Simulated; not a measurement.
Results of PBE-D4 (PAW) for PtS (P4₂/mmc, No. 131).

Run with plane-wave cutoff 500 eV, scalar-relativistic PAW data made under PBE.

Computed at the level's own relaxed cell.

Q: Give the computed equilibrium volume per atom, lattice constant a and lattice parameter c.

A: 
- equilibrium volume per atom: 18.46 Å³/atom
- lattice constant a: 3.475 Å
- lattice parameter c: 6.114 Å

Spin–orbit coupling is not included.

Static lattice: no zero-point or thermal effects.
